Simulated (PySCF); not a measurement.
# Relativistic terms along the 18-electron series

Hartree-Fock calculated with PySCF 2.14 for the closed shells 1s1/2, 2s1/2, 2p1/2, 2p3/2, 3s1/2, 3p1/2, 3p3/2, each ion in its own even-tempered s, p basis with a Gaussian nucleus. DC is four-component Dirac-Coulomb; Gaunt and Breit enter at first order (for levels, after relaxing the spinors in their mean field); X2C-1e keeps the bare 1/r₁₂; QED is absent.

Interval 2p3/2 − 2p1/2 (occupied levels) in eV:

```csv
ion,bare X2C-1e,screened X2C-1e,DC,DC+Breit,bare/DC+Breit,screened/DC+Breit
Ar,2.647,2.351,2.310,2.222,1.191,1.058
Ni¹⁰⁺,19.37,17.97,17.74,17.33,1.118,1.037
Rb¹⁹⁺,66.11,62.46,61.88,60.79,1.088,1.027
Ag²⁹⁺,188.5,180.2,179.0,176.4,1.069,1.021
Ba³⁸⁺,407.4,392.0,390.1,385.2,1.058,1.018
Ir⁵⁹⁺,1711,1661,1659,1641,1.043,1.012
Fr⁶⁹⁺,3043,2960,2962,2931,1.038,1.010
Fm⁸²⁺,6082,5925,5942,5881,1.034,1.008
Mt⁹¹⁺,9639,9390,9437,9338,1.032,1.006
```

**Question.** Estimate the missing row, Tb⁴⁷⁺.

**Answer.** The calculation gives bare X2C-1e 790.9; screened X2C-1e 764.6; DC 762.2; DC+Breit 753.4; bare/DC+Breit 1.050; screened/DC+Breit 1.015.

The bare one-electron operator overshoots most at low Z (ratio 1.19 for Ar, 1.03 for Mt⁹¹⁺), because the two-electron spin-orbit terms, set mainly by the inner electrons, fall against the nuclear term as σ/Z; here (ratio − 1) × Z is 3.4 for the first ion and 3.5 for the last. From Z = 28 to 109 the DC+Breit interval grows as Z to the power 4.63.

Time and hardware: 10 timed runs behind this took 53 s to 2.4 min of wall time each (median 84 s), on one thread of various AMD EPYC, Arm Neoverse and Intel Xeon processors. The hosts were shared with other jobs, which can slow a run.
